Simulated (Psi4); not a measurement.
# SiH2F2 (SMILES F[SiH2]F) at HF/3-21G

Aim: the vertical electron affinity of SiH2F2 at HF/3-21G, from 2 runs. 

Program for the calculation: Psi4 1.11.

### Step 1. The molecule

The species is SiH2F2 (5 atoms), meant as a singlet with charge 0. As SMILES, `F[SiH2]F`. The coordinates come from a PBE0-D4/def2-TZVP relaxation.

Bond lengths: F1–Si2 1.586 Å, Si2–F3 1.586 Å, Si2–H4 1.474 Å, Si2–H5 1.474 Å. Angles: F1–Si2–F3 108.0°, F1–Si2–H4 108.5°, F1–Si2–H5 108.5°, F3–Si2–H4 108.5°, F3–Si2–H5 108.5°, H4–Si2–H5 114.6°.

### Step 2. A single-point energy at HF/3-21G

Input file f2h2si.dat:

```
memory 1600 MB

molecule {
  0 1
  F     -1.079010     0.538200     0.980720
  Si    -0.005220    -0.000540    -0.054090
  F      1.247630    -0.520590     0.766910
  H     -0.590470    -1.138740    -0.786300
  H      0.427070     1.121680    -0.907250
  units angstrom
  symmetry c1
}

set {
  basis    3-21G
  puream   true
  scf_type pk
}

e, wfn = energy('scf', return_wfn=True)
print_variables()
```

Command:

```bash
$ psi4 -i f2h2si.dat -o f2h2si.out -n 1
```

f2h2si.out:

```text
[...]
  Running in c1 symmetry.
[...]
  Nuclear repulsion =  118.741930693433218
[...]
  Multiplicity = 1
[...]
  Nalpha       = 17
  Nbeta        = 17
[...]
    Number of basis functions: 35
[...]
   @RHF iter   1:  -486.41717828218697   -8.05056e-01   1.07403e-02 DIIS/ADIIS
[...]
   @RHF iter   7:  -486.47117833631626   -1.79045e-08   3.66887e-07 DIIS
[...]
    Orbital Energies [Eh]
    ---------------------
    Doubly Occupied:
       1A    -68.411799     2A    -26.152883     3A    -26.152309
       4A     -6.212089     5A     -4.308889     6A     -4.308476
       7A     -4.308104     8A     -1.596079     9A     -1.573994
      10A     -0.793152    11A     -0.685585    12A     -0.682594
      13A     -0.678764    14A     -0.633592    15A     -0.622256
      16A     -0.581942    17A     -0.500077
[...]
  @RHF Final Energy:  -486.47117833631626
   => Energetics <=
    Nuclear Repulsion Energy =            118.7419306934332184
    One-Electron Energy =                -914.0210345205969134
    Two-Electron Energy =                 308.8079254908474240
    Total Energy =                       -486.4711783363162567
[...]
 Multipole Moments:
 ------------------------------------------------------------------------------------
     Multipole            Electronic (a.u.)      Nuclear  (a.u.)        Total (a.u.)
 ------------------------------------------------------------------------------------
 L = 1.  Multiply by 2.5417464519 to convert [e a0] to [Debye]
 Dipole X            :          0.2316926           -0.3127915           -0.0810989
 Dipole Y            :          0.0242086           -0.0326621           -0.0084535
 Dipole Z            :          2.4014159           -3.2418887           -0.8404728
 Magnitude           :                                                    0.8444187
[...]
```

It took 0.8 s on 1 thread of AMD EPYC 9R45 (Zen 5), shared host; peak memory 0.18 GiB.

### Step 3. The doublet anion at the same level

Input file job.in:

```
memory 1600 MB

molecule system {
  -1 2
  F     -1.079010     0.538200     0.980720
  Si    -0.005220    -0.000540    -0.054090
  F      1.247630    -0.520590     0.766910
  H     -0.590470    -1.138740    -0.786300
  H      0.427070     1.121680    -0.907250
  symmetry c1
}

set {
  basis     3-21G
  reference uhf
  puream    true
  scf_type  pk
  maxiter   100
}

result, w = energy("hf", return_wfn=True)
print_variables()
```

Command:

```bash
$ psi4 -n 1 job.in job.out
```

job.out:

```text
[...]
  Running in c1 symmetry.
[...]
  Nuclear repulsion =  118.741930693433218
[...]
  Multiplicity = 2
[...]
  Nalpha       = 18
  Nbeta        = 17
[...]
    Number of basis functions: 35
[...]
   @UHF iter   1:  -486.24357070716906   -6.31448e-01   1.19819e-02 ADIIS/DIIS
[...]
   @UHF iter   9:  -486.30540382548372   -2.02203e-09   1.24941e-07 DIIS
[...]
   @S^2 Observed:                7.578165840E-01
[...]
    Orbital Energies [Eh]
    ---------------------
    Alpha Occupied:
       1A    -68.131076     2A    -25.888480     3A    -25.887904
       4A     -5.929596     5A     -4.029150     6A     -4.026742
       7A     -4.026387     8A     -1.346308     9A     -1.325136
      10A     -0.543020    11A     -0.442919    12A     -0.432825
      13A     -0.429319    14A     -0.380341    15A     -0.372132
      16A     -0.344398    17A     -0.241882    18A      0.156209
    Alpha Virtual:
      19A      0.414339    20A      0.473851    21A      0.495798
      22A      0.630829    23A      0.675564    24A      0.833851
      25A      0.843481    26A      1.535674    27A      1.569384
[...]
  @UHF Final Energy:  -486.30540382548372
   => Energetics <=
    Nuclear Repulsion Energy =            118.7419306934332184
    One-Electron Energy =                -922.8499907300566747
    Two-Electron Energy =                 317.8026562111397197
    Total Energy =                       -486.3054038254837224
  UHF NO Occupations:
  HONO-2 :   16  A 1.9994909
  HONO-1 :   17  A 1.9968232
  HONO-0 :   18  A 1.0000000
  LUNO+0 :   19  A 0.0031768
  LUNO+1 :   20  A 0.0005091
[...]
 Multipole Moments:
 ------------------------------------------------------------------------------------
     Multipole            Electronic (a.u.)      Nuclear  (a.u.)        Total (a.u.)
 ------------------------------------------------------------------------------------
 L = 1.  Multiply by 2.5417464519 to convert [e a0] to [Debye]
 Dipole X            :          0.3635099           -0.3127915            0.0507183
 Dipole Y            :          0.0379634           -0.0326621            0.0053014
 Dipole Z            :          3.7674877           -3.2418887            0.5255990
 Magnitude           :                                                    0.5280670
[...]
```

Wall time 0.82 s (1 thread of AMD EPYC 9R45 (Zen 5), shared host); peak memory 0.18 GiB.

### Step 4. Results

Level: HF/3-21G.

| quantity | value |
| --- | --- |
| singlet SiH2F2: total energy | -486.47118 Eh |
| singlet SiH2F2: dipole moment | 2.15 D |
| singlet SiH2F2: HOMO energy | -13.61 eV |
| singlet SiH2F2: LUMO energy | 4.76 eV |
| singlet SiH2F2: HOMO–LUMO gap | 18.37 eV |
| doublet anion: total energy | -486.30540 Eh |
| doublet anion: HOMO energy (highest over α and β) | 4.25 eV |
| doublet anion: LUMO energy (lowest over α and β) | 11.27 eV |
| doublet anion: ⟨S²⟩ | 0.758 |
| vertical electron affinity (to the doublet anion) | -4.511 eV |

What this shows: The anion lies 4.51 eV (104 kcal/mol) above the neutral: the electron isn't bound at this level, and such a value depends on the basis. Without diffuse functions anions come out too high. Hartree–Fock misses the correlation that binds many anions. The HOMO (doublet anion) lies at positive energy, 4.25 eV: the electron is unbound at this level or held by a compact basis; values depend on the basis.
